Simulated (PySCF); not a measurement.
Substituent chemical shifts

Parent skeleton `[OH:1][c:2]1[cH:3][cH:4][cH:5][cH:6][cH:7]1`; one hydrogen on atom 3 is replaced by X. Hydrogens on one atom are averaged.

Single conformer, isolated molecule, non-relativistic. Coordinates at the GFN2-xTB level; σ from GIAO-PBE0/pcSseg-1; PySCF 2.14.0 with density-fitted response routines.

Shifts are taken against calculated references (same method and geometry level): H2O for ¹⁷O (σ = 336.08 ppm); ¹³C (σ = 186.93 ppm) and ¹H (σ = 31.72 ppm) vs TMS.

Parent (X = H): O1 126.6, C2 163.8, C3 118.7, C4 135.3, C5 124.8, C6 135.3, C7 118.7, H(C4) 7.53, H(C5) 7.11 ppm. Effects are Δδ = δ(X) − δ(H), positive for deshielding.

(1) Give Δδ (ppm) for X = F, Cl, vinyl.

(2) Which position responds most, and to which substituents?

Answers

(1) 
| X | SMILES | O1 | C2 | C3 | C4 | C5 | C6 | C7 | H(C4) | H(C5) |
| --- | --- | --- | --- | --- | --- | --- | --- | --- | --- | --- |
| F | Oc1ccccc1F | -26.5 | -11.7 | +41.3 | -14.0 | -0.3 | -4.8 | +3.6 | -0.14 | -0.05 |
| Cl | Oc1ccccc1Cl | -2.7 | -4.7 | +10.2 | -0.6 | +0.4 | -1.0 | +2.0 | +0.07 | -0.02 |
| vinyl | C=Cc1ccccc1O | -2.9 | -3.7 | +9.4 | -5.6 | +0.6 | -1.0 | +0.0 | +0.49 | +0.04 |

(2) C3: from +9.4 ppm with vinyl to +41.3 ppm with F.

Experimental scales use liquid or dissolved standards, which lie at an offset from isolated H2O (liquid H2O: subtract about 36 ppm).

Cost: 4 timed runs behind this (PBE0/pcSseg-1 NMR shielding; inputs of 13 to 17 atoms) took 15 to 32 s of wall time each, on one thread of Arm Neoverse V1 or Intel Xeon Platinum 8488C (where recorded). Some hosts were shared with other jobs, which can slow a run.
